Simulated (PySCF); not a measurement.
## Identify the compound

The spectra below were simulated for a compound C4H8O2.

¹H NMR (400 MHz, computed): δ 4.78 (s, 2H), 3.78 (m, 4H), 1.55 (m, 2H).

¹³C{¹H} NMR (computed): δ 99.4 (CH2), 70.9 (CH2), 31.1 (CH2).

[PySCF 2.14.0 with density-fitted response routines: geometry from PBE0-D3(BJ)/def2-SVP; shielding tensors at CAM-B3LYP/pcSseg-2 (GIAO); J couplings at B3LYP/pcJ-1 (without the spin–dipole term); no solvent; single conformer; no relativistic terms; averaged over atoms made equivalent by symmetry, fast rotation or ring inversion]

δ = σ(ref) − σ, references computed at the same level: TMS for ¹H (31.34 ppm), ¹³C (182.55 ppm).

Problem. Which candidate is it?
A. CCC(=O)OC
B. C1COCCO1
C. C1COCOC1

Solution. C. 

1. The formula gives 1 degree of unsaturation (1 ring in the answer).
2. 3 carbon signals for 4 carbons: some carbons are equivalent by symmetry or fast rotation.
3. Carbon types of the structure: 4 × CH2, which accounts for all hydrogens.
4. δC 99.4: sp3 carbon bearing two oxygens; 2 electronegative neighbours deshield it.
5. δC 70.9: sp3 CH2 bonded to O; pulled downfield by the heteroatom.
6. δC 31.1: sp3 CH2 in a ring; saturated and bonded to C and H only.
7. δH 4.78: hydrogen on an sp3 carbon bearing two oxygens; its carbon carries O, which withdraws density.
8. δH 3.78: hydrogen on an sp3 CH2 bonded to O; its carbon carries O, which withdraws density.

The others: CCC(=O)OC would give 4 carbon signals, not 3; C1COCCO1 would give 1 carbon signal, not 3.

Multiplet labels drop couplings under 1 Hz and merge nearly equal ones. Couplings among chemically equivalent protons are left out too, so labels in AA′BB′ or AA′XX′ sets are apparent multiplicities. Unscaled 3J(H,H) at this level run about 10 % above measured values. Shifts are as computed, not scaled to solution data. Of 1211 compounds with measured shifts, 218 miss one by over three times the rms of a fit or turn the order of signals round; such compounds aren't used in these exercises.

Wall time of the runs with 14 atoms in the input: CAM-B3LYP/pcSseg-2 NMR shielding (3 runs), 48 to 88 s each; B3LYP/pcJ-1 indirect spin-spin coupling, 52 s. They ran on one thread of Intel Xeon 6975P-C or Intel Xeon Platinum 8488C (where recorded). This isn't a like-for-like benchmark. Some hosts were shared, so the times are rough.
